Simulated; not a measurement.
# CH4N2S: energies up the ladder

The task here is to estimate one member of a computed series from the others.

Program: an electronic-structure code. Level of theory: the levels named in each step. These are calculated values, not measurements.

### The system as given

Bond lengths: N1–C2 1.353 Å, C2–N3 1.354 Å, C2–S4 1.646 Å, N1–H5 1.007 Å, N1–H6 1.006 Å, N3–H7 1.007 Å, N3–H8 1.006 Å. Angles: N1–C2–N3 117.1°, N1–C2–S4 121.4°, N3–C2–S4 121.4°, C2–N1–H5 120.9°, C2–N1–H6 116.7°, H5–N1–H6 117.8°, C2–N3–H7 120.9°, C2–N3–H8 116.7°, H7–N3–H8 117.8°.

As a file:

```xyz
8

N     0.8240   -1.2848   -0.4382
C    -0.0890   -0.3723   -0.0312
N    -1.3289   -0.8286    0.2629
S     0.2928    1.2238    0.1014
H     0.6585   -2.2706   -0.3187
H     1.7784   -0.9732   -0.4985
H    -1.6194   -1.7517   -0.0150
H    -2.0432   -0.1354    0.4066
```

The first run:

Input file input.yaml:

```yaml
crystal:
  periodic: [false, false, false]
  atoms:
    - { symbol: "N", position_ang: [0.8047612, -1.29447234, -0.44936169] }
    - { symbol: C, position_ang: [-0.08705381, -0.36471926, -0.03031766] }
    - { symbol: "N", position_ang: [-1.31635746, -0.84747414, 0.27159039] }
    - { symbol: S, position_ang: [0.296542, 1.24073539, 0.10284651] }
    - { symbol: H, position_ang: [0.66747456, -2.26547761, -0.22540526] }
    - { symbol: H, position_ang: [1.75233853, -0.97642253, -0.54165016] }
    - { symbol: H, position_ang: [-1.62158537, -1.72843393, -0.1060374] }
    - { symbol: H, position_ang: [-2.02283963, -0.15645557, 0.44752528] }
basis:
  gaussian: { orbitals: def2-TZVPP }
hamiltonian:
  xc: pbe0
  dispersion: d4
phonons: {}
```

Started as:

```
dft run input.yaml --threads 4 --pin off --max-ram 10240MiB --backend cpu --events-out ev --progress --plain --runs-dir out
```

Steps of the session up to this table: Frequencies, PBE0-D4/def2-TZVPP; Single point, PBE-D4/def2-TZVPP; Single point, r2SCAN-D4/def2-TZVPP; Single point, B3LYP-D4/def2-TZVPP; Single point, wB97M-V/def2-TZVPP; Single point, B2PLYP/def2-TZVPP; Single point, LDA/def2-TZVPP; Single point, PBE0-D4/def2-SVP; Single point, PBE-D4/def2-SVP; Single point, CCSD(T)/def2-TZVPP; Single point, MP2/def2-QZVPP; The cation of multiplicity 2 at the same geometry, PBE0-D4/def2-TZVPP; The cation of multiplicity 2 at the same geometry, PBE-D4/def2-TZVPP; The cation of multiplicity 2 at the same geometry, r2SCAN-D4/def2-TZVPP; The cation of multiplicity 2 at the same geometry, B3LYP-D4/def2-TZVPP; The cation of multiplicity 2 at the same geometry, wB97M-V/def2-TZVPP; The cation of multiplicity 2 at the same geometry, B2PLYP/def2-TZVPP; The cation of multiplicity 2 at the same geometry, CCSD(T)/def2-TZVPP; The cation of multiplicity 2 at the same geometry, MP2/def2-QZVPP.

One of the session's tables, all rows but one given; the rest of the session is left out.

It belongs to the step «Vertical ionisation energy». 

| level | vertical ionisation energy (eV) |
| --- | --- |
| PBE-D4/def2-TZVPP | ? |
| r2SCAN-D4/def2-TZVPP | 8.258 |
| B3LYP-D4/def2-TZVPP | 8.359 |
| wB97M-V/def2-TZVPP | 8.346 |
| B2PLYP/def2-TZVPP | 8.290 |
| CCSD(T)/def2-TZVPP | 8.283 |
| MP2/def2-QZVPP | 8.539 |
| CCSD(T)/CBS | 8.517 |

**Question.** Estimate the row for PBE-D4/def2-TZVPP.

The run gave: vertical ionisation energy (eV): 8.281. In the column «vertical ionisation energy (eV)» it lies between r2SCAN-D4/def2-TZVPP (8.258) and CCSD(T)/def2-TZVPP (8.283).

Time and hardware: 20 of the runs behind this (inputs of 8 atoms) took 4.1 s to 8.8 min of wall time each (median 21 s), on 4 threads of Intel Xeon at 2.5 GHz (Skylake/Cascade Lake). For example: PBE-D4/def2-SVP single point, 4.1 s; LDA/def2-TZVPP single point, 6.7 s; B3LYP-D4/def2-TZVPP single point, 12 s; wB97M-V/def2-TZVPP single point, 26 s; CCSD(T)/def2-TZVPP single point, 1.9 min; PBE0-D4/def2-TZVPP vibrational analysis, 8.8 min. This isn't a like-for-like benchmark. The hosts were shared, so the times are rough. The program was a development build.
